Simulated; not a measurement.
Breaking the Li1–Cl2 bond in LiCl (multiplicity 1 held). Energies count from the point at 2.017 Å.


R- and RO- levels are restricted; in cc, def2 and unpolarised 6-31G sets they are followed outwards from rest. U- levels take the lowest unrestricted solution at each point, which mixes spins at long bonds. Full CI gives the lowest state of the spin. Left out are points that failed, MP2 points that dive below the minimum, coupled-cluster points behind a jump of the amplitudes or a sharp parting from full CI or MRCI, small-basis points behind a change of solution, and semi-empirical points at long bonds. Levels need not reach the same state.

Frozen-core correlation.

Programs: an electronic-structure code. Each number belongs to the level named beside it.

Energies in kcal/mol.

| R (Å) | R-HF/6-31G | R-CCSD/6-31G | R-CCSD(T)/6-31G | U-CCSD(T)/6-31G | R-CCSDT(Q)/6-31G | FCI/6-31G |
|---|---|---|---|---|---|---|
| 1.613 | 43.8 | 45.1 | 45.2 | 45.2 | 45.2 | 45.2 |
| 1.815 | 10.8 | 11.5 | 11.5 | 11.5 | 11.5 | 11.5 |
| 2.017 | 0.0 | 0.0 | 0.0 | 0.0 | 0.0 | 0.0 |
| 2.219 | -0.2 | -0.7 | -0.8 | -0.8 | -0.8 | -0.8 |
| 2.420 | 4.7 | 3.7 | 3.7 | 3.7 | 3.6 | 3.6 |
| 2.723 | 15.7 | 14.3 | 14.2 | 14.2 | 14.2 | 14.2 |
| 3.025 | 27.5 | 25.9 | 25.9 | 25.9 | 25.8 | 25.8 |
| 3.529 | 45.4 | 43.9 | 43.8 | 43.8 | 43.8 | 43.8 |
| 4.034 | 59.7 | 58.6 | 58.5 | 58.5 | 58.5 | 58.5 |
| 4.639 | 72.8 | 72.2 | 72.1 | 72.1 | 72.1 | 72.2 |
| 5.445 | 85.5 | 85.0 | 83.0 | 91.5 | 84.9 | 85.0 |
| 6.454 | 96.5 | left out | left out | 90.3 | left out | 90.2 |
| 8.067 | 107.5 | left out | left out | 90.4 | left out | 90.5 |

Doubts at one or more of the structures used: a restricted determinant that unrestricted orbitals would lower (R-HF/6-31G, R-CCSD/6-31G, R-CCSD(T)/6-31G, R-CCSDT(Q)/6-31G); T1 above 0.05 (R-CCSD/6-31G, R-CCSD(T)/6-31G, U-CCSD(T)/6-31G, R-CCSDT(Q)/6-31G); a spin-contaminated determinant (U-CCSD(T)/6-31G); the program's own flag: other amplitudes (U-CCSD(T)/6-31G).
